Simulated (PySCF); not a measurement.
Potential energy surface of CH2, singlet (an excited state: the ground state is a triplet): symmetric bend, bond length relaxed. Scanned: H-C-H angle. Other coordinates (C-H bond length) were minimised at PBE0/def2-TZVP.

The free coordinates were minimised at PBE0/def2-TZVP in PySCF; the energy column is CCSD(T) on RHF/cc-pVTZ, 1 core orbital frozen (PySCF 2.14.0), in mEh above the lowest point of the scan. Towards 180° this state becomes one component of the degenerate ¹Δg state of linear CH2, which needs two configurations of equal weight; the single closed-shell RHF reference is poor there, so the near-linear energies and the barrier to linearity are only rough.

```tsv
a / °	C-H bond length / Å	E
180	1.067	50.7
172	1.068	49.5
164	1.071	46.1
156	1.074	40.6
148	1.079	33.3
140	1.085	25.2
132	1.090	17.2
124	1.096	10.0
116	1.102	4.3
108	1.107	0.8
100	1.114	0.0
92	1.121	2.2
84	1.129	7.6
76	1.139	16.6
68	1.151	29.3
60	1.167	45.7
```
